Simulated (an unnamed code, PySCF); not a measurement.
Species: C4H6, charge 0, singlet. C4H6 (cyclobutene, SMILES C1=CCC1).
B3LYP-D3(BJ)/def2-TZVP minimum from the unnamed code:
```xyz
10

C     -0.0017    -0.6657     0.8139
C     -0.0072     0.6693     0.8108
C      0.0071    -0.7863    -0.6967
C      0.0006     0.7832    -0.7003
H     -0.0030    -1.4081     1.6015
H     -0.0146     1.4154     1.5951
H     -0.8760    -1.2487    -1.1428
H      0.8987    -1.2414    -1.1331
H      0.8885     1.2436    -1.1388
H     -0.8862     1.2362    -1.1485
```

Total energies in hartree (unnamed code). UHF or UKS for unpaired electrons; spin-orbit terms are left out. Correlated methods leave the cores frozen. No relativity. Where a partner has so few electrons that a lower coupled-cluster level is exact, that level stands in.

```tsv
species	HF/cc-pVTZ	CCSD(T)/cc-pVTZ	HF/cc-pVQZ	CCSD(T)/cc-pVQZ	CCSD(T)/cc-pVDZ	CCSDT(Q)/cc-pVDZ
1: C4H6 (SMILES C1=CCC1)	-154.95335	-155.67740	-154.96310	-155.72261	-155.51883	-155.52099
2: C (triplet)	-37.69157	-37.78076	-37.69331	-37.78654	-37.76038	-37.76071
3: H (doublet)	-0.49981	-0.49981	-0.49995	-0.49995	-0.49928	-0.49928
```

Task: Work out the enthalpy of formation at 298 K (by atomisation, with ideal-gas terms from PySCF's Hessian at B3LYP-D3(BJ)/def2-TZVP and the atoms' measured values of the G2/97 table; no spin-orbit terms) in kJ/mol: take Hartree-Fock from cc-pVQZ, extrapolate the CCSD(T) correlation energy as X^-3 (X = 3, 4), and add CCSDT(Q) - CCSD(T) in cc-pVDZ. The further terms named in the bracket sum to +1.65698 hartree. 1 hartree = 2625.5 kJ/mol.

Result: 
Species 1: correlation (64·(-0.75951) - 27·(-0.72405))/37 = -0.78539; step -0.00216; E1 = -154.96310 + (-0.78539) + (-0.00216) = -155.75065
Species 2: correlation (64·(-0.09323) - 27·(-0.08919))/37 = -0.09618; step -0.00033; E2 = -37.69331 + (-0.09618) + (-0.00033) = -37.78982
Species 3: correlation (64·(0.00000) - 27·(0.00000))/37 = 0.00000; step +0.00000; E3 = -0.49995 + (0.00000) + (+0.00000) = -0.49995
+1·E1 -4·E2 -6·E3 +1.65698 = 0.06531 hartree = 171.5 kJ/mol. Measured: 37.5 kcal/mol, 156.9 kJ/mol (Active Thermochemical Tables 1.112 (ions: stationary electron), as tabulated in the package chemicals); atomic spin-orbit terms, which the calculations lack, would raise the computed values. The composite differs from it by +14.6 kJ/mol; core, relativistic and spin-orbit terms are not in it. So large a gap may also come from another state or conformer, or from a fault of the table, which was not checked at its source.
